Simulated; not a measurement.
## How the LA phonon frequency at L of cubic BN moves with the method

No measured value is used here.

```tsv
level (code)	value (cm⁻¹)	cell (Å³/atom)
LDA	…	5.74
PBE	954	5.95
PBE-D3(BJ)	975	5.86
B3LYP (VWN-RPA form)	972	5.91
Hartree–Fock	1042	5.83
```

Q: Fill in the missing entries.

A: 
- LDA, value (cm⁻¹): 988

PBE-D3(BJ): the dispersion coefficients are held fixed in the derivatives. Each level is taken at its own relaxed cell. K meshes differ between the levels. The program's density-functional and Hartree–Fock values are scalar-relativistic unless marked +SOC, with PAW data made under PBE.
